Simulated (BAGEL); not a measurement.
# SiPH4Cl+ (SMILES [PH2+][SiH2]Cl): UHF/STO-3G (density fitting with qzvpp-jkfit)

Aim: the energy change on altering one bond length of SiPH4Cl+ at UHF/STO-3G (density fitting with qzvpp-jkfit), from 2 runs. 

The calculation is run with BAGEL 1.2.2.

3 further runs of the same task are left out: 3 set aside as unsound or not needed. Runs told in other sessions of the task aren't counted.

## (1) The system as given

The species is SiPH4Cl+ (7 atoms), meant as a doublet with charge +1. SMILES: `[PH2+][SiH2]Cl`. The coordinates come from a GFN2-xTB relaxation. This is one conformer, not always the lowest.

Bond lengths: P1–Si2 2.422 Å, Si2–Cl3 1.961 Å, P1–H4 1.391 Å, P1–H5 1.391 Å, Si2–H6 1.456 Å, Si2–H7 1.462 Å. Angles: P1–Si2–Cl3 108.0°, P1–Si2–H6 97.3°, P1–Si2–H7 95.4°, Cl3–Si2–H6 118.5°, Cl3–Si2–H7 116.6°, Si2–P1–H4 116.9°, Si2–P1–H5 113.0°, H6–Si2–H7 115.5°, H4–P1–H5 97.6°.

## (2) A single-point energy at UHF/STO-3G (density fitting with qzvpp-jkfit)

The input, input.json:

```json
{ "bagel" : [

{
  "title" : "molecule",
  "basis" : "sto-3g",
  "df_basis" : "qzvpp-jkfit",
  "angstrom" : true,
  "geometry" : [
    { "atom" : "P", "xyz" : [   -1.298530,    0.216930,   -0.350690 ] },
    { "atom" : "Si", "xyz" : [    0.906470,   -0.130240,    0.590350 ] },
    { "atom" : "Cl", "xyz" : [    0.948810,   -1.918810,    1.392180 ] },
    { "atom" : "H", "xyz" : [   -1.688430,   -0.641210,   -1.373930 ] },
    { "atom" : "H", "xyz" : [   -1.405610,    1.409140,   -1.058760 ] },
    { "atom" : "H", "xyz" : [    0.913740,    1.027050,    1.473130 ] },
    { "atom" : "H", "xyz" : [    1.623550,    0.037150,   -0.672280 ] }
  ]
},
{ "title" : "uhf", "charge" : 1, "nopen" : 1 },
{ "title" : "print", "file" : "orbitals.molden", "orbitals" : true }

]}
```

On the command line:

```
BAGEL_NUM_THREADS=1 BAGEL input.json > input.out
```

Log:

```text
* using 1 threads per process

  ===============================================================
  ===============================================================

  *** Geometry ***

  { "atom" : "P", "xyz" : [     -2.453866,      0.409938,     -0.662708 ] },
  { "atom" : "Si", "xyz" : [      1.712980,     -0.246118,      1.115600 ] },
  { "atom" : "Cl", "xyz" : [      1.792991,     -3.626025,      2.630839 ] },
  { "atom" : "H", "xyz" : [     -3.190670,     -1.211711,     -2.596351 ] },
  { "atom" : "H", "xyz" : [     -2.656218,      2.662889,     -2.000766 ] },
  { "atom" : "H", "xyz" : [      1.726718,      1.940843,      2.783812 ] },
  { "atom" : "H", "xyz" : [      3.068065,      0.070203,     -1.270425 ] },

  Number of auxiliary basis functions:      456

  Since a DF basis is specified, we compute 2- and 3-index integrals:
    o Being stored without compression. Storage requirement is 0.004 GB

  Number of basis functions:       31
  Number of electrons      :       50

    * METHOD: MOLECULE                             0.13

  *** Open-shell HF ***

  === Nuclear Repulsion ===
   190.8391932356

      * DIIS with orbital gradients will be used.

  === UHF iteration (sto-3g) ===
      0      -1079.18895929          0.02103823           0.04
      1      -1079.25144841          0.00416072           0.04
      2      -1079.25473916          0.00145549           0.03
      3      -1079.25553217          0.00069471           0.04
      4      -1079.25586363          0.00026859           0.04
      5      -1079.25595315          0.00006165           0.04
      6      -1079.25595898          0.00001020           0.04
      7      -1079.25595924          0.00000230           0.04
      8      -1079.25595929          0.00000118           0.04
      9      -1079.25595931          0.00000040           0.04
     10      -1079.25595931          0.00000007           0.04
     11      -1079.25595931          0.00000003           0.04
     12      -1079.25595931          0.00000001           0.04
     13      -1079.25595931          0.00000000           0.04
    * SCF iteration converged.

    * S^2 (UHF) is 0.7558

    * Permanent dipole moment:
           (    1.090125,    -1.856800,     1.290485) a.u.

    * METHOD: UHF                                  0.63

    * METHOD: PRINT                                0.00

  ===============================================================
```

It took 0.93 s on 1 thread of Arm Neoverse V2, shared host.

## (3) The distorted shape at the same level

The input, input.json:

```json
{ "bagel" : [

{
  "title" : "molecule",
  "basis" : "sto-3g",
  "df_basis" : "qzvpp-jkfit",
  "angstrom" : "true",
  "geometry" : [
    { "atom" : "P", "xyz" : [   -3.062574,    0.494673,   -1.103541 ] },
    { "atom" : "Si", "xyz" : [    0.906470,   -0.130240,    0.590350 ] },
    { "atom" : "Cl", "xyz" : [    0.948810,   -1.918810,    1.392180 ] },
    { "atom" : "H", "xyz" : [   -3.452474,   -0.363467,   -2.126781 ] },
    { "atom" : "H", "xyz" : [   -3.169654,    1.686883,   -1.811611 ] },
    { "atom" : "H", "xyz" : [    0.913740,    1.027050,    1.473130 ] },
    { "atom" : "H", "xyz" : [    1.623550,    0.037150,   -0.672280 ] }
  ]
},
{
  "title" : "uhf",
  "charge" : 1,
  "nopen" : 1
},
{
  "title" : "print",
  "file" : "orbitals.molden",
  "orbitals" : "true"
}

]}
```

On the command line:

```
BAGEL_NUM_THREADS=1 BAGEL input.json > input.out
```

Log:

```text
* using 1 threads per process

  ===============================================================
  ===============================================================

  *** Geometry ***

  { "atom" : "P", "xyz" : [     -5.787426,      0.934796,     -2.085390 ] },
  { "atom" : "Si", "xyz" : [      1.712980,     -0.246118,      1.115600 ] },
  { "atom" : "Cl", "xyz" : [      1.792991,     -3.626025,      2.630839 ] },
  { "atom" : "H", "xyz" : [     -6.524230,     -0.686853,     -4.019034 ] },
  { "atom" : "H", "xyz" : [     -5.989778,      3.187747,     -3.423449 ] },
  { "atom" : "H", "xyz" : [      1.726718,      1.940843,      2.783812 ] },
  { "atom" : "H", "xyz" : [      3.068065,      0.070203,     -1.270425 ] },

  Number of auxiliary basis functions:      456

  Since a DF basis is specified, we compute 2- and 3-index integrals:
    o Being stored without compression. Storage requirement is 0.004 GB

  Number of basis functions:       31
  Number of electrons      :       50

    * METHOD: MOLECULE                             0.13

  *** Open-shell HF ***

  === Nuclear Repulsion ===
   152.9259134387

      * DIIS with orbital gradients will be used.

  === UHF iteration (sto-3g) ===
      0      -1079.06974850          0.02357222           0.04
      1      -1079.14177102          0.00492005           0.04
      2      -1079.14477239          0.00117472           0.04
      3      -1079.14511741          0.00046857           0.04
      4      -1079.14529266          0.00018430           0.04
      5      -1079.14534534          0.00006238           0.04
      6      -1079.14535068          0.00002346           0.04
      7      -1079.14535117          0.00000342           0.04
      8      -1079.14535119          0.00000104           0.04
      9      -1079.14535119          0.00000044           0.04
     10      -1079.14535120          0.00000017           0.04
     11      -1079.14535120          0.00000006           0.04
     12      -1079.14535120          0.00000003           0.04
     13      -1079.14535120          0.00000002           0.04
     14      -1079.14535120          0.00000001           0.04
    * SCF iteration converged.

    * S^2 (UHF) is 0.7569

    * Permanent dipole moment:
           (   -2.078416,    -1.115056,    -0.154836) a.u.

    * METHOD: UHF                                  0.67

    * METHOD: PRINT                                0.00

  ===============================================================
```

Wall time 0.97 s (1 thread of Arm Neoverse V2, shared host).

## (4) Results

Level: UHF/STO-3G (density fitting with qzvpp-jkfit).

| quantity | value |
| --- | --- |
| first shape: total energy | -1079.25596 Eh |
| first shape: ⟨S²⟩ | 0.756 |
| distorted shape: total energy | -1079.14535 Eh |
| distorted shape: ⟨S²⟩ | 0.757 |
| energy change with the P1–Si2 bond stretched from 2.422 to 4.360 Å | 3.010 eV |

With the P1–Si2 bond stretched from 2.422 to 4.360 Å the energy rises by 3.01 eV (69 kcal/mol). The first shape isn't relaxed at this level, so the change isn't measured from a minimum. The minimal basis adds a large error of its own.
